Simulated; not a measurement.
The same path of AlClFH (4 atoms, charge 0, multiplicity 1) was run twice with different band settings. Lost on the way: Al1–H2, Al1–F3. Made: H2–F3.

Computed with RKS PBE-D4/def2-SVP.

Relaxed end points:

```xyz
4
Properties=species:S:1:pos:R:3
Al 0.336 0.000 0.247
H 0.338 0.000 1.823
F 1.787 0.000 -0.584
Cl -1.429 0.000 -0.891
```

```xyz
4
Properties=species:S:1:pos:R:3
Al -0.883 0.000 0.634
H 1.731 0.000 1.183
F 1.489 0.000 0.272
Cl -1.305 0.000 -1.493
```

Common settings: spring 5.0 eV/Å²; optimiser quadratic models (default); start path through a guess of the saddle point; force threshold 0.03 eV/Å; iteration limit 60; end points relaxed.

| run | movable images | climbing image |
| --- | --- | --- |
| 1 | 7 | yes |
| 2 | 1 | no |

Problem. What does each run give, and how far can it be trusted?

Solution. Run 1: converged after 9 iterations, highest image 2.766 eV above the first end. A vibrational analysis at the climbing image gives one clearly imaginary mode, 1080i cm⁻¹: a first-order saddle point.
Run 2: converged after 11 iterations, highest image 2.232 eV above the first end. The highest image is an end point: on this band no image between the ends rises above it. So few images can step over the top or miss a turn of the path.
The orbitals stay closed-shell, which can raise the energy where a bond breaks towards radicals; this wasn't checked here.

Wall time of the runs: PBE-D4/def2-SVP relaxation (2 runs, 4 atoms), 3.5 to 5 s each; PBE-D4/def2-SVP vibrational analysis, 6.2 s; PBE-D4/def2-SVP path search (2 runs, 4 atoms), 7 to 33 s each. They ran on one thread of Intel Xeon 6975P-C (Granite Rapids). Each time covers all that its run computed. The hosts were shared, so the times are rough. The program was a development build.
